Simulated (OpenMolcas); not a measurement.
# HCN (hydrogen cyanide), step by step

We compute a single-point energy (singlet HCN, HF/ANO-R0), then a single-point energy (singlet HCN, CASSCF(10,9)/ANO-R1), then a single-point energy (singlet HCN, CASPT2(10,9)/ANO-R1), then a single-point energy (doublet CHN+, CASPT2(9,9)/ANO-R1) of CHN. 

The calculation is run with OpenMolcas 26.06.

### 1 Starting point

HCN: 3 atoms, total charge 0, spin state singlet. SMILES: `C#N`. The shape is that of a PBE0-D4/def2-TZVP optimisation.

Bond lengths: C1–N2 1.146 Å, C1–H3 1.069 Å. Angles: N2–C1–H3 180.0°.

### 2 The energy at HF/ANO-R0 (sfX2C) (run 1)

File step1.inp:

```
* CHN Hartree-Fock
>>> EXPORT MOLCAS_PRINT=2
&GATEWAY
Coord
3
bohr
C     -0.01058247    -0.04610932    -0.01058247
N      0.47621098     2.00499942     0.48225811
H     -0.46562852    -1.95889010    -0.47148667
Basis
ANO-R0
Group
NoSym
&SEWARD
&SCF
PrOrbitals
1 1
```

Started as:

```
$ export MOLCAS_MEM=1860
$ pymolcas step1.inp > step1.log
```

The log of the run:

```text
--- Start Module: gateway ---
[...]
--- Stop Module: gateway /rc=_RC_ALL_IS_WELL_ ---
--- Start Module: seward ---
[...]
      Basis functions           11
--- Stop Module: seward /rc=_RC_ALL_IS_WELL_ ---
--- Start Module: scf ---
[...]
       Convergence after   9 Iterations
[...]
::    Total SCF energy                                -92.7140809564
[...]
      Total spin, S                                     0.0000000000
[...]
      Total electronic charge=   14.000000
      Total            charge=   -0.000000
[...]
      Dipole Moment (debye):
      Origin of the operator (angstrom)=    0.1190    0.5005    0.1205
                   X= -5.0802E-01               Y= -2.1360E+00               Z= -5.1453E-01           Total=  2.2551E+00
      Quadrupole Moment (debye*angstrom):
[...]
--- Stop Module: scf /rc=_RC_ALL_IS_WELL_ ---
[...]
```

Wall time 1.6 s (1 thread of Arm Neoverse V2, shared host); peak memory 0.41 GiB.

### 3 The energy at CASSCF(10,9)/ANO-R1 (sfX2C, RICD fitting) (run 2)

File step2.input:

```
&gateway
coord
3
bohr
C     -0.01058247    -0.04610932    -0.01058247
N      0.47621098     2.00499942     0.48225811
H     -0.46562852    -1.95889010    -0.47148667
basis=ANO-R0
group=NoSym
&seward
&rasscf
fileorb=$CurrDir/step1.ScfOrb
spin=1
nactel=10 0 0
inactive=2
ras2=9
orblisting=Nothing
>>> COPY $Project.RunFile RUNFIL1
>>> COPY $Project.RasOrb INPORB
&gateway
coord
3
bohr
C     -0.01058247    -0.04610932    -0.01058247
N      0.47621098     2.00499942     0.48225811
H     -0.46562852    -1.95889010    -0.47148667
basis=ANO-R1
group=NoSym
ricd
&seward
>>> COPY $Project.RunFile RUNFIL2
&expbas
&rasscf
fileorb=$Project.ExpOrb
spin=1
nactel=10 0 0
inactive=2
ras2=9
orblisting=Nothing
```

Started as:

```
$ export MOLCAS_MEM=1860
$ pymolcas step2.input > step2.log
```

The log of the run:

```text
--- Start Module: gateway ---
[...]
      Basis functions           11
[...]
      Number of active orbitals                  9
[...]
      Spin quantum number                      0.0
[...]
      Active orbitals                            9
[...]
      Number of CSFs                          5292
[...]
      Number of root(s) required                 1
[...]
      Convergence after  5 iterations
[...]
      printout of CI-coefficients larger than  0.05 for root  1
      energy=     -92.869403
      conf/sym  111111111     Coeff  Weight
             1  222220000  -0.95287 0.90796
            10  222200020   0.13005 0.01691
            28  222ud0ud0  -0.11753 0.01381
            30  222uu0dd0   0.08283 0.00686
           105  2u22du0d0  -0.06099 0.00372
           179  222020200   0.13005 0.01691
[...]
      Natural orbitals and occupation numbers for root  1
      sym 1:   1.990871   1.976695   1.981351   1.928777   1.928777   0.025589   0.077367   0.077367   0.013207
      ************************************************************************************************************************
      *                                                    Final results                                                     *
[...]
::    RASSCF root number  1 Total energy:    -92.86940281
[...]
      Basis functions           33
[...]
      Convergence after 14 iterations
[...]
      Natural orbitals and occupation numbers for root  1
      sym 1:   1.993769   1.980710   1.979652   1.939146   1.939146   0.025686   0.064468   0.064468   0.012956
      ************************************************************************************************************************
      *                                                    Final results                                                     *
[...]
::    RASSCF root number  1 Total energy:    -93.09511928
[...]
```

Wall time 5.1 s (1 thread of Arm Neoverse V2, shared host); peak memory 0.41 GiB.

### 4 A single-point energy at CASPT2(10,9)/ANO-R1 (sfX2C, RICD fitting, ipea shift 0.25 Eh, pt2 variant SS) (run 3)

File step3.inp:

```
&GATEWAY
 Coord
 3
 bohr
 C     -0.01058247    -0.04610932    -0.01058247
 N      0.47621098     2.00499942     0.48225811
 H     -0.46562852    -1.95889010    -0.47148667
 Basis=ANO-R1
 Group=NoSym
 RICD

&SEWARD

&RASSCF
 FileOrb=$CurrDir/step2.RasOrb
 Spin=1
 Nactel=10 0 0
 Inactive=2
 Ras2=9
 OrbListing=Nothing

&CASPT2
 Imaginary=0.2
```

Started as:

```
$ export MOLCAS_MEM=1860
$ pymolcas step3.inp > step3.log
```

The log of the run:

```text
--- Start Module: gateway ---
[...]
      Basis functions           33
[...]
      Number of active orbitals                  9
[...]
      Spin quantum number                      0.0
[...]
      Active orbitals                            9
[...]
      Number of CSFs                          5292
[...]
      Number of root(s) required                 1
[...]
      Convergence after  6 iterations
[...]
      printout of CI-coefficients larger than  0.05 for root  1
      energy=     -93.095119
      conf/sym  111111111     Coeff  Weight
             1  222220000  -0.95900 0.91968
            10  222200020   0.12028 0.01447
            28  222ud0ud0  -0.10825 0.01172
            30  222uu0dd0   0.08138 0.00662
           105  2u22du0d0  -0.05960 0.00355
           179  222020200   0.12028 0.01447
[...]
      Natural orbitals and occupation numbers for root  1
      sym 1:   1.993768   1.980710   1.979653   1.939147   1.939147   0.025686   0.064467   0.064467   0.012956
      ************************************************************************************************************************
      *                                                    Final results                                                     *
[...]
::    RASSCF root number  1 Total energy:    -93.09511928
[...]
      Total electronic charge=   14.000000
      Total            charge=   -0.000000
[...]
      Dipole Moment (debye):
      Origin of the operator (angstrom)=    0.1190    0.5005    0.1205
                   X= -6.4277E-01               Y= -2.7057E+00               Z= -6.5088E-01           Total=  2.8561E+00
      Quadrupole Moment (debye*angstrom):
[...]
      E2 (Variational):          -0.1463409539
      Total energy:             -93.2414602373
[...]
      Reference weight:           0.95716
[...]
::    CASPT2 Root  1     Total energy:    -93.24146024
[...]
```

Wall time 3.9 s (1 thread of Arm Neoverse V2, shared host); peak memory 0.083 GiB.

### 5 The doublet cation: a single-point energy at CASPT2(9,9)/ANO-R1 (sfX2C, RICD fitting, ipea shift 0.25 Eh, pt2 variant SS) (run 4)

File step4.input:

```
&GATEWAY
Coord
3
angstrom
C       -0.005600      -0.024400      -0.005600
N        0.252000       1.061000       0.255200
H       -0.246400      -1.036600      -0.249500
Basis=ANO-R1
Group=NoSym
RICD
&SEWARD
&RASSCF
FileOrb=$CurrDir/step2.RasOrb
Spin=2
Nactel=9 0 0
Inactive=2
Ras2=9
OrbListing=Nothing
&CASPT2
Imaginary=0.2
```

Started as:

```
$ export MOLCAS_MEM=1860
$ pymolcas step4.input > step4.log
```

The log of the run:

```text
--- Start Module: gateway ---
[...]
      Basis functions           33
[...]
      Number of active orbitals                  9
[...]
      Spin quantum number                      0.5
[...]
      Active orbitals                            9
[...]
      Number of CSFs                          8820
[...]
      Number of root(s) required                 1
[...]
      Convergence after 34 iterations
[...]
      printout of CI-coefficients larger than  0.05 for root  1
      energy=     -92.636929
      conf/sym  111111111     Coeff  Weight
             5  u22220000  -0.94432 0.89174
            24  u222d00u0   0.09083 0.00825
            39  u22d20u00  -0.09083 0.00825
            80  u222u00d0  -0.05653 0.00320
            91  u22u20d00   0.05653 0.00320
           162  u22200020   0.12719 0.01618
[...]
      Natural orbitals and occupation numbers for root  1
      sym 1:   1.003201   1.982566   1.978119   1.920317   1.920317   0.022511   0.080455   0.080455   0.012059
      ************************************************************************************************************************
      *                                                    Final results                                                     *
[...]
::    RASSCF root number  1 Total energy:    -92.63692858
[...]
      Total electronic charge=   13.000000
      Total            charge=    1.000000
[...]
      Dipole Moment (debye):
      Origin of the operator (angstrom)=    0.1190    0.5005    0.1205
                   X= -3.3163E-01               Y= -1.3998E+00               Z= -3.3563E-01           Total=  1.4772E+00
      Center of Charge (angstrom)
[...]
      E2 (Variational):          -0.1096872815
      Total energy:             -92.7466158613
[...]
      Reference weight:           0.96816
[...]
::    CASPT2 Root  1     Total energy:    -92.74661586
[...]
```

It took 7.8 s on 1 thread of Arm Neoverse V2, shared host; peak memory 0.083 GiB.

### 6 Overview of the runs

```tsv
run	level	integral approximation	active rule	partner	energy (Eh)	dipole moment (D) of the reference	wall time
1	HF/ANO-R0 (sfX2C)	none	–	base	-92.714081	2.26	1.6 s
2	CASSCF(10,9)/ANO-R1 (sfX2C, RICD fitting)	RICD	full valence	base	-93.095119	2.86	5.1 s
3	CASPT2(10,9)/ANO-R1 (sfX2C, RICD fitting, ipea shift 0.25 Eh, pt2 variant SS)	RICD	full valence	base	-93.241460	2.86	3.9 s
4	CASPT2(9,9)/ANO-R1 (sfX2C, RICD fitting, ipea shift 0.25 Eh, pt2 variant SS)	RICD	full valence	cation	–	–	7.8 s
```

### 7 Results

| quantity | value |
| --- | --- |
| run 3, CASPT2(10,9)/ANO-R1: total energy | -93.24146 Eh |
| run 3, CASPT2(10,9)/ANO-R1: dipole moment (CASSCF density) | 2.86 D |

**Reading.** In run 1 the basis is minimal, so the values are rough. All runs together took 18 s, the longest 7.8 s. 1 of the 4 runs ended normally but are set aside, since settings or state are in doubt.
